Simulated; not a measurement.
# Wurtzite GaN: smallest direct gap on the k points sampled by level of theory

No measured value is used here.

```csv
level (code),value (eV)
LDA,1.91
LDA+SOC,1.91
PBE,1.90
PBEsol,1.85
r²SCAN,2.32
```

Computed values are for a static lattice. Levels without +SOC have no spin–orbit coupling; where heavier elements are present it shifts gaps, mostly down, and can invert bands.  Values are at the measured cell. Cutoffs differ between the levels. The program's density-functional and Hartree–Fock values are scalar-relativistic unless marked +SOC, with PAW data made under PBE.

The program is an electronic-structure code.
